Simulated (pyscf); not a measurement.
5 gas-phase steps of one pattern: four-centre exchange on the singlet surface, Al–O + As–H or Al–O + H–P or As–H + Ga–O or As–H + In–O or H–P + In–O broken and Al–As + H–O or Al–P + H–O or As–Ga + H–O or As–In + H–O or H–O + In–P formed. Structures and frequencies: ωB97X-D3(BJ)/def2-SVP in PySCF. Electronic energies in kJ/mol, between the relaxed ends of the descent from the saddle (adducts or complexes of the species named), with the reactant end as zero; ΔE‡ and ΔE at ωB97X-D3(BJ)/def2-TZVP. Rows were drawn at random from the steps of this pattern with a verified saddle, stable references and a bound adduct at one end at least.

| row | step | ΔE | ΔE‡ |
|---|---|---|---|
| 1 | AsH₃ + HO–InH₂ → H₂As–InH₂ + H₂O | -53.6 | 65.8 |
| 2 | PH₃ + HO–InH₂ → H₂P–InH₂ + H₂O | -28.6 | ? |
| 3 | AsH₃ + HO–GaH₂ -> H₂Ga–AsH₂ + H₂O | -17.7 | 90.6 |
| 4 | AsH₃ + HO–AlH₂ -> H₂Al–AsH₂ + H₂O | -3.7 | 80.7 |
| 5 | PH₃ + HO–AlH₂ -> H₂Al–PH₂ + H₂O | +54.5 | 120.7 |

**Question.** From a straight line through the complete rows, estimate the missing barrier and say how far the line can be trusted.

**Answer.** Over the 4 complete rows the means are -5.1 (ΔE) and 89.4 (ΔE‡); least squares gives b = 0.49 and a = 92.0 kJ/mol, with residuals of 6.1 kJ/mol (root mean square; largest 9.5, row 4). For row 2: 92.0 + 0.49 × (-28.6) = 78.0 kJ/mol. The computed barrier is 71.5 kJ/mol, 6.5 under the line. The line is a rough guide only: it has two parameters on four rows, its slope leans on rows 1 and 5, and rows 3 and 4 run against it (the step with the lower ΔE has the higher barrier). The ends can also be bound adducts in one row and loose complexes in another, and a more strongly bound reactant end raises both ΔE and ΔE‡. Each barrier is that of the saddle found. Elements up to Kr have no core potential and no relativistic terms here. Elements past Kr carry the def2 core potentials, without spin-orbit coupling.
